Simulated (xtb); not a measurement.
xtb input (GFN-FF):

```bash
xtb mol.xyz --gfnff --opt tight --chrg 0 --uhf 0
```
mol.xyz:
```
7

C     -0.00105023    -0.00044593     0.21807837
C     -0.00682676    -0.00289863     1.41756777
C      0.00595226     0.00252732    -1.23597935
H     -0.01194066    -0.00506999     2.47946412
H      0.01516829     1.02317495    -1.62370089
H      0.88736845    -0.51296496    -1.62264162
H     -0.87904773    -0.50023658    -1.63112234
```

Output:

```
           -------------------------------------------------
          |                Calculation Setup                |
           -------------------------------------------------

          ==================== Thresholds ====================
          CN  :   150.00000
          rep :   500.00000
          disp:  2500.00000
          HB1 :   250.00000
          HB2 :   450.00000

          Pauling EN used:
          Z : 1  EN :  2.20
          Z : 6  EN :  2.55
          electric field strengths (au): 0.000

           -------------------------------------------------
          |           Force Field Initialization            |
           -------------------------------------------------

          distances ...
          ----------------------------------------
          generating topology and atomic info file ...
          pair mat ...
          computing topology distances matrix with Floyd-Warshall algo ...
          making topology EEQ charges ...
          #fragments for EEQ constrain: 1
          ----------------------------------------
          generating topology and atomic info file ...
          pair mat ...
          computing topology distances matrix with Floyd-Warshall algo ...
          making topology EEQ charges ...
          #fragments for EEQ constrain: 1
          rings ...
          # BATM   14
          # H in HB   1
          doing iterative Hueckel for 1 subsystem(s) ...

  atom   neighbors  erfCN metchar sp-hybrid imet pi  qest     coordinates
    1  C       2    1.92   0.00         1    0    1  -0.033   -0.001985   -0.000843    0.412108
    2  C       2    1.92   0.00         1    0    1  -0.054   -0.012901   -0.005478    2.678815
    3  C       4    3.49   0.00         3    0    0  -0.051    0.011248    0.004776   -2.335662
    4  H       1    0.98   0.00         0    0    0   0.042   -0.022565   -0.009581    4.685508
    5  H       1    0.97   0.00         0    0    0   0.032    0.028664    1.933520   -3.068350
    6  H       1    0.97   0.00         0    0    0   0.032    1.676883   -0.969363   -3.066348
    7  H       1    0.97   0.00         0    0    0   0.032   -1.661159   -0.945310   -3.082374

          #atoms :   7
          #bonds :   6
          #angl  :   8
          #tors  :   0
          #nmol  :   1
          #optfrag :   1
           -------------------------------------------------
          |                   G F N - F F                   |
          |          A general generic force-field          |
          |                  Version 1.0.3                  |
           -------------------------------------------------
          Number of HB bonds (bound hydrogen)     6
          Number of HB bonds (unbound hydrogen)   0
[...]
 total power (kW/mol):        -0.6454163 (step)-3286.7330 (real)
------------------------------------------------------------------------

 ANCopt (total)                0 d,  0 h,  0 min,  0.001 sec
 optimizer setup                ...        0 min,  0.000 sec (  5.906%)
 model hessian                  ...        0 min,  0.000 sec (  7.822%)
 ANC generation                 ...        0 min,  0.000 sec (  9.321%)
 coordinate transformation      ...        0 min,  0.000 sec (  1.756%)
 single point calculation       ...        0 min,  0.000 sec ( 21.269%)
 optimization log               ...        0 min,  0.000 sec ( 17.924%)
 hessian update                 ...        0 min,  0.000 sec (  1.214%)
 rational function              ...        0 min,  0.000 sec ( 21.112%)

================
 final structure:
================
7
 xtb: 6.7.1
C           -0.00092463149548       -0.00039259923043        0.19199796391053
C           -0.00675919317136       -0.00286994217824        1.40353773029286
C            0.00585417300055        0.00248567481932       -1.21561213038249
H           -0.01189456247974       -0.00505041774168        2.46989220762487
H            0.01509737398771        1.01983941529992       -1.61393607147108
H            0.88446199540538       -0.51130647488215       -1.61288024300980
H           -0.87621153524707       -0.49861947608674       -1.62133339696490

 Bond Distances (Angstroems)
 ---------------------------
C1-C2=1.2116         C1-C3=1.4076         C2-C1=1.2116         C2-H4=1.0664         C3-C1=1.4076         C3-H5=1.0926
C3-H6=1.0926         C3-H7=1.0926         H4-C2=1.0664         H5-C3=1.0926         H6-C3=1.0926         H7-C3=1.0926
 C  H  Rav=1.0860 sigma=0.0114  Rmin=1.0664  Rmax=1.0926     4
 C  C  Rav=1.3096 sigma=0.0980  Rmin=1.2116  Rmax=1.4076     2

 selected bond angles (degree)
 --------------------
C3-C1-C2=180.00                H4-C2-C1=180.00                H5-C3-C1=111.50                H6-C3-C1=111.50
H6-C3-H5=107.37                H7-C3-C1=111.50                H7-C3-H5=107.37                H7-C3-H6=107.37

 selected dihedral angles (degree)
 ---------------------------------
H4-C2-C1-C3=  0.00            H5-C3-C1-C2=  0.00            H6-C3-C1-C2=  0.00            H7-C3-C1-C2=  0.00
           -------------------------------------------------
          |                Final Singlepoint                |
           -------------------------------------------------
         :::::::::::::::::::::::::::::::::::::::::::::::::::::
         ::                     SUMMARY                     ::
         :::::::::::::::::::::::::::::::::::::::::::::::::::::
         :: total energy              -1.319809181062 Eh    ::
         :: gradient norm              0.000112673461 Eh/a0 ::
         ::.................................................::
         :: bond energy               -1.384795437636 Eh    ::
         :: angle energy               0.000212145546 Eh    ::
         :: torsion energy             0.000000000000 Eh    ::
         :: repulsion energy           0.069937409726 Eh    ::
         :: electrostat energy        -0.003362178335 Eh    ::
         :: dispersion energy         -0.001903454566 Eh    ::
         :: HB energy                  0.000000000000 Eh    ::
         :: XB energy                  0.000000000000 Eh    ::
         :: bonded atm energy          0.000102334203 Eh    ::
         :: external energy            0.000000000000 Eh    ::
         :: add. restraining           0.000000000000 Eh    ::
         :: total charge              -0.000000000000 e     ::
         :::::::::::::::::::::::::::::::::::::::::::::::::::::

           -------------------------------------------------
          |                Property Printout                |
           -------------------------------------------------

molecular dipole:
                 x           y           z       tot (Debye)
 q only:        0.001       0.000      -0.126       0.321
           -------------------------------------------------
          |                Geometry Summary                 |
           -------------------------------------------------

      molecular mass/u    :       40.0639707
   center of mass at/Å    :       -0.0002604      -0.0001106       0.0540640
  moments of inertia/u·Å² :        0.3124822E+01   0.5734406E+02   0.5734406E+02
rotational constants/cm⁻¹ :        0.5394749E+01   0.2939735E+00   0.2939735E+00

 * 5 selected distances

     #   Z          #   Z                                           value/Å
     1   6 C        2   6 C                                       1.2115565
     1   6 C        3   6 C                                       1.4076295 (max)
     3   6 C        5   1 H                                       1.0925915
     3   6 C        6   1 H                                       1.0925915 (min)
     3   6 C        7   1 H                                       1.0925915

 * 2 distinct bonds (by element types)

   Z      Z             #   av. dist./Å        max./Å        min./Å
   1 H    6 C           3     1.0925915     1.0925915     1.0925915
   6 C    6 C           2     1.3095930     1.4076295     1.2115565

optimized geometry written to: xtbopt.xyz

           -------------------------------------------------
          | TOTAL ENERGY               -1.319809181062 Eh   |
          | GRADIENT NORM               0.000112673461 Eh/α |
           -------------------------------------------------
Note: The following floating-point exceptions are signalling: IEEE_UNDERFLOW_FLAG IEEE_DENORMAL
normal termination of xtb
########################################################################
[WARNING] Runtime exception occurred
-1- gfnff_setup: Could not read topology file.
########################################################################

------------------------------------------------------------------------
------------------------------------------------------------------------
 total:
 SCF:
 ANC optimizer:
```
